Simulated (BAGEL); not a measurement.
**C4H4S− (SMILES C=C/C=[C]\[S-]): UHF/6-31G(d) (density fitting with qzvpp-jkfit, spherical functions)**

Aim: the energy change on altering one bond length of C4H4S− at UHF/6-31G* (density fitting with qzvpp-jkfit, spherical functions), from 2 runs. 

The calculation is run with BAGEL 1.2.2.

2 further runs of the same task are left out: 1 that didn't finish, 1 set aside as unsound or not needed.

**1. Starting point**

C4H4S−: 9 atoms, total charge -1, spin state doublet. SMILES: `C=C/C=[C]\[S-]`. The shape is that of a GFN2-xTB optimisation. This is one conformer, not always the lowest.

Bond lengths: C1–C2 1.341 Å, C2–C3 1.431 Å, C3–C4 1.341 Å, C4–S5 1.641 Å, C1–H6 1.081 Å, C1–H7 1.081 Å, C2–H8 1.086 Å, C3–H9 1.092 Å. Angles: C1–C2–C3 125.9°, C2–C3–C4 126.1°, C3–C4–S5 138.9°, C1–C2–H8 119.0°, C3–C2–H8 115.2°, C2–C1–H6 121.7°, C2–C1–H7 122.2°, C2–C3–H9 116.1°, C4–C3–H9 117.8°, H6–C1–H7 116.0°.

**2. The energy at UHF/6-31G(d) (density fitting with qzvpp-jkfit, spherical functions)**

File input.json:

```json
{ "bagel" : [

{
  "title" : "molecule",
  "basis" : "6-31gs.json",
  "df_basis" : "qzvpp-jkfit",
  "angstrom" : "true",
  "geometry" : [
    { "atom" : "C", "xyz" : [   -0.503040,    1.486590,    0.426300 ] },
    { "atom" : "C", "xyz" : [    0.207500,    0.410260,    0.059780 ] },
    { "atom" : "C", "xyz" : [   -0.313800,   -0.904190,   -0.157270 ] },
    { "atom" : "C", "xyz" : [    0.392770,   -1.983840,   -0.522970 ] },
    { "atom" : "S", "xyz" : [    1.944510,   -2.386410,   -0.874190 ] },
    { "atom" : "H", "xyz" : [   -1.569500,    1.434160,    0.592470 ] },
    { "atom" : "H", "xyz" : [   -0.047010,    2.454880,    0.575940 ] },
    { "atom" : "H", "xyz" : [    1.277790,    0.513420,   -0.092040 ] },
    { "atom" : "H", "xyz" : [   -1.389230,   -1.024880,   -0.008020 ] }
  ]
},
{
  "title" : "uhf",
  "charge" : -1,
  "nopen" : 1
},
{
  "title" : "print",
  "file" : "orbitals.molden",
  "orbitals" : "true"
}

]}
```

The basis set 6-31G* is read from a file made from the Basis Set Exchange's data (not shown).

Launch:

```bash
$ BAGEL_NUM_THREADS=1 BAGEL input.json > input.out
```

The program printed:

```text
* using 1 threads per process

  ===============================================================
  ===============================================================

  *** Geometry ***

  { "atom" : "C", "xyz" : [     -0.950608,      2.809248,      0.805590 ] },
  { "atom" : "C", "xyz" : [      0.392118,      0.775279,      0.112968 ] },
  { "atom" : "C", "xyz" : [     -0.592996,     -1.708671,     -0.297197 ] },
  { "atom" : "C", "xyz" : [      0.742228,     -3.748914,     -0.988270 ] },
  { "atom" : "S", "xyz" : [      3.674591,     -4.509661,     -1.651980 ] },
  { "atom" : "H", "xyz" : [     -2.965925,      2.710170,      1.119606 ] },
  { "atom" : "H", "xyz" : [     -0.088836,      4.639051,      1.088369 ] },
  { "atom" : "H", "xyz" : [      2.414673,      0.970223,     -0.173930 ] },
  { "atom" : "H", "xyz" : [     -2.625264,     -1.936743,     -0.015156 ] },

  Number of auxiliary basis functions:      500

  Since a DF basis is specified, we compute 2- and 3-index integrals:
    o Being stored without compression. Storage requirement is 0.027 GB

  Number of basis functions:       82
  Number of electrons      :       44

    * METHOD: MOLECULE                             0.30

  *** Open-shell HF ***

  === Nuclear Repulsion ===
   172.9043584948

      * DIIS with orbital gradients will be used.

  === UHF iteration (6-31gs.json) ===
      0       -551.09656314          0.02775534           0.14
      1       -551.21975917          0.01189343           0.14
      2       -551.23821523          0.00597879           0.13
      3       -551.24429586          0.00153723           0.13
      4       -551.24560744          0.00064744           0.13
      5       -551.24609939          0.00034059           0.13
      6       -551.24668760          0.00018264           0.13
      7       -551.24704583          0.00011112           0.14
      8       -551.24736644          0.00007884           0.12
      9       -551.24770144          0.00006636           0.12
[... 28 lines of this table left out ...]
     38       -551.25040730          0.00000006           0.13
     39       -551.25040730          0.00000003           0.13
     40       -551.25040730          0.00000001           0.13
     41       -551.25040730          0.00000000           0.13
    * SCF iteration converged.

    * S^2 (UHF) is 1.1138

    * Permanent dipole moment:
           (    1.051964,    -1.534680,    -0.530049) a.u.

    * METHOD: UHF                                  5.61

    * METHOD: PRINT                                0.01

  ===============================================================
```

Wall time 6.3 s (1 thread of Intel Xeon 6975P-C (Granite Rapids), shared host); peak memory 0.12 GiB.

**3. The distorted shape, same level**

File input.json:

```json
{ "bagel": [

{
  "title": "molecule",
  "basis": "6-31gs.json",
  "df_basis": "qzvpp-jkfit",
  "angstrom": "true",
  "geometry": [
    { "atom": "C", "xyz": [      -0.346647,       1.880932,       0.491416 ] },
    { "atom": "C", "xyz": [       0.363893,       0.804602,       0.124896 ] },
    { "atom": "C", "xyz": [      -0.313800,      -0.904190,      -0.157270 ] },
    { "atom": "C", "xyz": [       0.392770,      -1.983840,      -0.522970 ] },
    { "atom": "S", "xyz": [       1.944510,      -2.386410,      -0.874190 ] },
    { "atom": "H", "xyz": [      -1.413107,       1.828502,       0.657586 ] },
    { "atom": "H", "xyz": [       0.109383,       2.849222,       0.641056 ] },
    { "atom": "H", "xyz": [       1.434183,       0.907762,      -0.026924 ] },
    { "atom": "H", "xyz": [      -1.389230,      -1.024880,      -0.008020 ] }
  ]
},

{ "title": "uhf", "charge": -1, "nopen": 1 },

{ "title": "print", "file": "orbitals.molden", "orbitals": "true" }

]}
```

The basis set 6-31G* is read from a file made from the Basis Set Exchange's data (not shown).

Launch:

```bash
$ BAGEL_NUM_THREADS=1 BAGEL input.json > input.out
```

The program printed:

```text
* using 1 threads per process

  ===============================================================
  ===============================================================

  *** Geometry ***

  { "atom" : "C", "xyz" : [     -0.655068,      3.554446,      0.928642 ] },
  { "atom" : "C", "xyz" : [      0.687658,      1.520477,      0.236019 ] },
  { "atom" : "C", "xyz" : [     -0.592996,     -1.708671,     -0.297197 ] },
  { "atom" : "C", "xyz" : [      0.742228,     -3.748914,     -0.988270 ] },
  { "atom" : "S", "xyz" : [      3.674591,     -4.509661,     -1.651980 ] },
  { "atom" : "H", "xyz" : [     -2.670385,      3.455368,      1.242657 ] },
  { "atom" : "H", "xyz" : [      0.206704,      5.384249,      1.211420 ] },
  { "atom" : "H", "xyz" : [      2.710213,      1.715422,     -0.050879 ] },
  { "atom" : "H", "xyz" : [     -2.625264,     -1.936743,     -0.015156 ] },

  Number of auxiliary basis functions:      500

  Since a DF basis is specified, we compute 2- and 3-index integrals:
    o Being stored without compression. Storage requirement is 0.027 GB

  Number of basis functions:       82
  Number of electrons      :       44

    * METHOD: MOLECULE                             0.26

  *** Open-shell HF ***

  === Nuclear Repulsion ===
   163.9981840338

      * DIIS with orbital gradients will be used.

  === UHF iteration (6-31gs.json) ===
      0       -551.04417816          0.02580258           0.12
      1       -551.16371724          0.01022440           0.10
      2       -551.18178851          0.00462759           0.09
      3       -551.18674057          0.00161916           0.09
      4       -551.18848848          0.00062449           0.10
      5       -551.18909876          0.00033921           0.10
      6       -551.18979351          0.00018820           0.09
      7       -551.19024672          0.00012248           0.09
      8       -551.19065770          0.00009023           0.10
      9       -551.19104827          0.00006627           0.09
[... 36 lines of this table left out ...]
     46       -551.19306372          0.00000003           0.09
     47       -551.19306372          0.00000003           0.10
     48       -551.19306372          0.00000002           0.09
     49       -551.19306372          0.00000001           0.09
    * SCF iteration converged.

    * S^2 (UHF) is 1.0993

    * Permanent dipole moment:
           (    1.020293,    -1.850379,    -0.597643) a.u.

    * METHOD: UHF                                  4.83

    * METHOD: PRINT                                0.01

  ===============================================================
```

It took 5.4 s on 1 thread of Intel Xeon 6975P-C (Granite Rapids), shared host; peak memory 0.12 GiB.

**4. What came out**

Level: UHF/6-31G* (density fitting with qzvpp-jkfit, spherical functions).

| quantity | value |
| --- | --- |
| first shape: total energy | -551.25041 Eh |
| first shape: ⟨S²⟩ | 1.114 |
| distorted shape: total energy | -551.19306 Eh |
| distorted shape: ⟨S²⟩ | 1.099 |
| energy change with the C2–C3 bond stretched from 1.431 to 1.860 Å | 1.560 eV |

What this shows: With the C2–C3 bond stretched from 1.431 to 1.860 Å the energy rises by 1.56 eV (151 kJ/mol). The first shape isn't relaxed at this level, so the change isn't measured from a minimum. ⟨S²⟩ (first shape) is 1.11 where a pure doublet has 0.75: the reference is spin-contaminated. ⟨S²⟩ (distorted shape) is 1.10 where a pure doublet has 0.75: the reference is spin-contaminated.
